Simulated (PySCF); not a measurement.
Isomers of C5H8O, mass 84.058 u with the commonest isotopes. The calculation used PBE0-D3(BJ)/def2-SVP geometry optimisation, gas phase in PySCF 2.14.0. One conformer each, none proved a minimum here; rigid rotors.

Question: Order these by rotational constant C, largest first.
A. `[O:1]=[CH:2][CH:3]1[CH2:4][CH2:5][CH2:6]1` with O1–C2–C3–C4 105°, C2–C3–C4–C5 -132°, C3–C4–C5–C6 12°, C4–C5–C6–C3 -12°, C2–C3–C6–C5 130° (cyclobutanecarbaldehyde)
B. `[CH3:1]/[CH:2]=[C:3](/[CH3:4])[CH:5]=[O:6]` with C2–C3–C5–O6 180°
C. `[CH2:1]=[CH:2]/[CH:3]=[CH:4]/[O:5][CH3:6]` with C1–C2–C3–C4 180°, C3–C4–O5–C6 0°
D. `[CH3:1][O:2][C@:3]12[CH2:4][C@H:5]1[CH2:6]2` with C1–O2–C3–C4 -97°
E. `[CH2:1]=[C:2]=[CH:3][CH2:4][O:5][CH3:6]` with C2–C3–C4–O5 131°, C3–C4–O5–C6 177°
F. `[CH:1]1=[CH:2][O:3][CH2:4][CH2:5][CH2:6]1` with C1–C2–O3–C4 -12°, C2–O3–C4–C5 44°, O3–C4–C5–C6 -60°, C4–C5–C6–C1 43°

Answer: F (2726 MHz), D (2529 MHz), A (2290 MHz), B (1814 MHz), C (1438 MHz), E (1362 MHz).

Question: Order these by out-of-plane moment Σ m c² = (Ia + Ib − Ic)/2, largest first.
A. `[CH2:1]=[C:2]=[CH:3][CH2:4][O:5][CH3:6]` with C2–C3–C4–O5 131°, C3–C4–O5–C6 177°
B. `[CH:1]1=[CH:2][O:3][CH2:4][CH2:5][CH2:6]1` with C1–C2–O3–C4 -12°, C2–O3–C4–C5 44°, O3–C4–C5–C6 -60°, C4–C5–C6–C1 43° (3,4-dihydro-2H-pyran)
C. `[CH2:1]=[CH:2]/[CH:3]=[CH:4]\[CH2:5][OH:6]` with C1–C2–C3–C4 178°, C3–C4–C5–O6 128°, C4–C5–O6–H -57°
D. `[CH3:1][O:2][C@:3]12[CH2:4][C@H:5]1[CH2:6]2` with C1–O2–C3–C4 -97°
E. `[CH2:1]=[CH:2]/[CH:3]=[CH:4]/[O:5][CH3:6]` with C1–C2–C3–C4 180°, C3–C4–O5–C6 0°
F. `[CH3:1]/[CH:2]=[C:3](/[CH3:4])[CH:5]=[O:6]` with C2–C3–C5–O6 180°
G. `[O:1]=[CH:2][CH:3]1[CH2:4][CH2:5][CH2:6]1` with O1–C2–C3–C4 105°, C2–C3–C4–C5 -132°, C3–C4–C5–C6 12°, C4–C5–C6–C3 -12°, C2–C3–C6–C5 130° (cyclobutanecarbaldehyde)
H. `[CH:1]#[C:2][C:3]([CH3:4])([CH3:5])[OH:6]` with C2–C3–O6–H 56°

Answer: H (50.00 u·Å²), D (20.96 u·Å²), G (18.13 u·Å²), A (11.77 u·Å²), C (10.34 u·Å²), B (8.34 u·Å²), F (3.12 u·Å²), E (1.62 u·Å²).

Question: Order these by dipole moment, smallest first.
A. `[CH2:1]=[CH:2]/[CH:3]=[CH:4]/[O:5][CH3:6]` with C1–C2–C3–C4 180°, C3–C4–O5–C6 0°
B. `[CH3:1][O:2][C@:3]12[CH2:4][C@H:5]1[CH2:6]2` with C1–O2–C3–C4 -97°
C. `[CH2:1]=[CH:2]/[CH:3]=[CH:4]\[CH2:5][OH:6]` with C1–C2–C3–C4 178°, C3–C4–C5–O6 128°, C4–C5–O6–H -57°
D. `[O:1]=[CH:2][CH:3]1[CH2:4][CH2:5][CH2:6]1` with O1–C2–C3–C4 105°, C2–C3–C4–C5 -132°, C3–C4–C5–C6 12°, C4–C5–C6–C3 -12°, C2–C3–C6–C5 130°
E. `[CH3:1]/[CH:2]=[C:3](/[CH3:4])[CH:5]=[O:6]` with C2–C3–C5–O6 180°

Answer: B (0.84 D), A (1.29 D), C (1.48 D), D (2.64 D), E (3.36 D).

```csv
SMILES,point group,Ia (u·Å²),Ib (u·Å²),Ic (u·Å²),κ,μa (D),μb (D),μc (D)
CO[C@]12C[C@H]1C2,Cs,65.67,176.06,199.82,-0.87,0.60,0.01,0.60
C=C/C=C/OC,Cs,39.17,315.44,351.37,-0.97,0.96,0.85,0.01
O=CC1CCC1,C1,64.63,192.28,220.65,-0.88,1.97,1.37,1.09
C/C=C(/C)C=O,Cs,89.04,195.78,278.58,-0.60,3.27,0.79,0.01
C=C=CCOC,C1,29.71,364.90,371.07,-1.00,0.35,0.73,0.98
C1=COCCC1,C1,96.53,105.56,185.42,0.64,1.03,0.66,0.26
C=C/C=C\CO,C1,44.49,327.79,351.60,-0.98,1.39,0.10,0.48
C#CC(C)(C)O,–,104.65,182.36,187.00,-0.94,0.47,1.11,0.47
```

Timing: 8 timed runs behind this (PBE0-D3(BJ)/def2-SVP geometry optimisation; inputs of 14 atoms) took 34 s to 1.7 min of wall time each (median 41 s), on one thread of Arm Neoverse V2 (where recorded). Some hosts were shared with other jobs.
